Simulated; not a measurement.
**Molecular dynamics of BFH4**

input.yaml

```yaml
crystal:
  periodic: [false, false, false]
  atoms:
    - { symbol: B, position_ang: [0.012551, -0.24254, 0.011462] }
    - { symbol: F, position_ang: [0.011533, 0.074094, 1.626254] }
    - { symbol: H, position_ang: [1.059583, 0.107153, -0.45709] }
    - { symbol: H, position_ang: [-1.054993, 0.053289, -0.447851] }
    - { symbol: H, position_ang: [0.045852, -1.520197, 0.293621] }
    - { symbol: H, position_ang: [0.036874, -0.997698, 1.237805] }
basis:
  gaussian: { orbitals: def2-SVPD }
hamiltonian:
  xc: pbe0
  dispersion: d4
md:
  timestep: 0.5
  n_steps: 200
  ensemble: nve
  temperature: 100.0
  initial_velocities: maxwell_boltzmann
  seed: 4680
```

Run as:

```bash
$ dft run input.yaml --threads 1 --pin off --max-ram 2048MiB --backend cpu --events-out ev --progress --plain --runs-dir out
```

It starts at the highest image of a converged band, a first-order saddle point between two minima.

Output, in part (step lines, the closing report, with atoms numbered from 0):

```
md step     0: t =     0.00 fs  T =   100.0 K  F+E_penalty+E_count = -3450.62882513 eV  E_kin = 0.051704 eV  conserved = -3450.57712113 eV  (22 SCF iters)
md step     1: t =     0.50 fs  T =    96.5 K  F+E_penalty+E_count = -3450.62701223 eV  E_kin = 0.049917 eV  conserved = -3450.57709484 eV  (29 SCF iters)
md step     2: t =     1.00 fs  T =    86.9 K  F+E_penalty+E_count = -3450.62194251 eV  E_kin = 0.044922 eV  conserved = -3450.57702073 eV  (29 SCF iters)
md step     3: t =     1.50 fs  T =    73.2 K  F+E_penalty+E_count = -3450.61478415 eV  E_kin = 0.037868 eV  conserved = -3450.57691587 eV  (29 SCF iters)
md step     4: t =     2.00 fs  T =    58.8 K  F+E_penalty+E_count = -3450.60718457 eV  E_kin = 0.030378 eV  conserved = -3450.57680675 eV  (29 SCF iters)
md step     5: t =     2.50 fs  T =    46.7 K  F+E_penalty+E_count = -3450.60085319 eV  E_kin = 0.024131 eV  conserved = -3450.57672248 eV  (29 SCF iters)
md step     6: t =     3.00 fs  T =    39.5 K  F+E_penalty+E_count = -3450.59710917 eV  E_kin = 0.020424 eV  conserved = -3450.57668521 eV  (29 SCF iters)
md step     7: t =     3.50 fs  T =    38.4 K  F+E_penalty+E_count = -3450.59653688 eV  E_kin = 0.019834 eV  conserved = -3450.57670261 eV  (29 SCF iters)
[... lines left out ...]
Total energy: -3450.86007469 eV, -126.8167686678 hartree
Atom 0 at     0.028777    -0.436792    -1.234329 Å, force    -0.743269    -0.064618     0.079820 eV/Å
Atom 1 at    -0.013271     0.085619     2.414814 Å, force     0.223918     0.475704     0.213453 eV/Å
Atom 2 at     1.087834     0.090556    -1.377859 Å, force     0.239841     0.177530    -0.047305 eV/Å
Atom 3 at    -1.017732     0.178253    -1.410384 Å, force     0.474559    -0.196856     0.052985 eV/Å
Atom 4 at    -0.027466    -1.600947    -0.917547 Å, force     0.026316     0.084516    -0.040508 eV/Å
Atom 5 at     0.338171     0.840666     2.829911 Å, force    -0.221365    -0.476278    -0.258445 eV/Å
Dipole moment:     0.151263     0.311289     0.195435 e Å
```

The steps, from the saved trajectory:

```json
{"time (fs)": "0", "T (K)": "100", "potential energy less start (eV)": "0.000", "conserved less start (meV/atom)": "0.00"}
{"time (fs)": "3", "T (K)": "40", "potential energy less start (eV)": "0.032", "conserved less start (meV/atom)": "0.07"}
{"time (fs)": "6", "T (K)": "72", "potential energy less start (eV)": "0.014", "conserved less start (meV/atom)": "0.02"}
{"time (fs)": "9", "T (K)": "81", "potential energy less start (eV)": "0.010", "conserved less start (meV/atom)": "0.08"}
{"time (fs)": "12", "T (K)": "221", "potential energy less start (eV)": "-0.062", "conserved less start (meV/atom)": "0.01"}
{"time (fs)": "15", "T (K)": "310", "potential energy less start (eV)": "-0.108", "conserved less start (meV/atom)": "0.07"}
{"time (fs)": "18", "T (K)": "518", "potential energy less start (eV)": "-0.216", "conserved less start (meV/atom)": "0.01"}
{"time (fs)": "21", "T (K)": "663", "potential energy less start (eV)": "-0.291", "conserved less start (meV/atom)": "0.04"}
{"time (fs)": "24", "T (K)": "821", "potential energy less start (eV)": "-0.373", "conserved less start (meV/atom)": "0.00"}
{"time (fs)": "27", "T (K)": "809", "potential energy less start (eV)": "-0.366", "conserved less start (meV/atom)": "0.05"}
{"time (fs)": "30", "T (K)": "812", "potential energy less start (eV)": "-0.368", "conserved less start (meV/atom)": "0.01"}
{"time (fs)": "33", "T (K)": "725", "potential energy less start (eV)": "-0.323", "conserved less start (meV/atom)": "0.05"}
{"time (fs)": "36", "T (K)": "702", "potential energy less start (eV)": "-0.311", "conserved less start (meV/atom)": "0.03"}
{"time (fs)": "39", "T (K)": "671", "potential energy less start (eV)": "-0.295", "conserved less start (meV/atom)": "0.05"}
{"time (fs)": "42", "T (K)": "660", "potential energy less start (eV)": "-0.289", "conserved less start (meV/atom)": "0.02"}
{"time (fs)": "45", "T (K)": "617", "potential energy less start (eV)": "-0.267", "conserved less start (meV/atom)": "0.04"}
{"time (fs)": "48", "T (K)": "610", "potential energy less start (eV)": "-0.263", "conserved less start (meV/atom)": "0.04"}
{"time (fs)": "51", "T (K)": "616", "potential energy less start (eV)": "-0.267", "conserved less start (meV/atom)": "0.04"}
{"time (fs)": "54", "T (K)": "640", "potential energy less start (eV)": "-0.279", "conserved less start (meV/atom)": "0.02"}
{"time (fs)": "57", "T (K)": "636", "potential energy less start (eV)": "-0.277", "conserved less start (meV/atom)": "0.03"}
{"time (fs)": "60", "T (K)": "605", "potential energy less start (eV)": "-0.261", "conserved less start (meV/atom)": "0.05"}
{"time (fs)": "63", "T (K)": "608", "potential energy less start (eV)": "-0.262", "conserved less start (meV/atom)": "0.03"}
{"time (fs)": "66", "T (K)": "604", "potential energy less start (eV)": "-0.260", "conserved less start (meV/atom)": "0.04"}
{"time (fs)": "69", "T (K)": "628", "potential energy less start (eV)": "-0.273", "conserved less start (meV/atom)": "0.02"}
{"time (fs)": "72", "T (K)": "594", "potential energy less start (eV)": "-0.255", "conserved less start (meV/atom)": "0.06"}
{"time (fs)": "75", "T (K)": "594", "potential energy less start (eV)": "-0.255", "conserved less start (meV/atom)": "0.02"}
{"time (fs)": "78", "T (K)": "559", "potential energy less start (eV)": "-0.237", "conserved less start (meV/atom)": "0.05"}
{"time (fs)": "81", "T (K)": "595", "potential energy less start (eV)": "-0.256", "conserved less start (meV/atom)": "0.01"}
{"time (fs)": "84", "T (K)": "565", "potential energy less start (eV)": "-0.240", "conserved less start (meV/atom)": "0.06"}
{"time (fs)": "87", "T (K)": "585", "potential energy less start (eV)": "-0.250", "conserved less start (meV/atom)": "0.02"}
{"time (fs)": "90", "T (K)": "527", "potential energy less start (eV)": "-0.221", "conserved less start (meV/atom)": "0.06"}
{"time (fs)": "93", "T (K)": "555", "potential energy less start (eV)": "-0.235", "conserved less start (meV/atom)": "0.01"}
{"time (fs)": "96", "T (K)": "525", "potential energy less start (eV)": "-0.219", "conserved less start (meV/atom)": "0.07"}
{"time (fs)": "99", "T (K)": "563", "potential energy less start (eV)": "-0.239", "conserved less start (meV/atom)": "0.01"}
```

The run went to its last step. The conserved energy stayed within 0.076 meV per atom of its start (net change 0.029 meV per atom), so the integration is sound. The kinetic energy rose, since the run started high on the potential surface and went downhill. It ends in pieces (BH3 + FH), so much of that is their flight and rotation, not heat. A run of 0.1 ps of so small a system gives no equilibrium averages. The orbitals stay closed-shell, which can raise the energy where a bond breaks towards radicals; this wasn't checked here.

Between its relaxed ends the band would form B1–H5, F2–H6 and break B1–F2, H5–H6. These pairs go: B1–H5 1.31 → 1.21 Å, F2–H6 1.14 → 0.93 Å, B1–F2 1.65 → 3.69 Å, H5–H6 1.08 → 4.49 Å. In the last frame they stand as after the step (other bonds may differ from the relaxed reactants and products). It ends as BH3 + FH. Pairs count as bonded within 1.25 times the sum of covalent radii (0.12 Å more for H–H).

Last frame:

```xyz
6
Properties=species:S:1:pos:R:3
B 0.029 -0.437 -1.234
F -0.013 0.086 2.415
H 1.088 0.091 -1.378
H -1.018 0.178 -1.410
H -0.028 -1.601 -0.917
H 0.338 0.841 2.830
```

The run took 4.4 min on 1 thread of Arm Neoverse V1, on a shared host, peak memory 0.12 GiB.
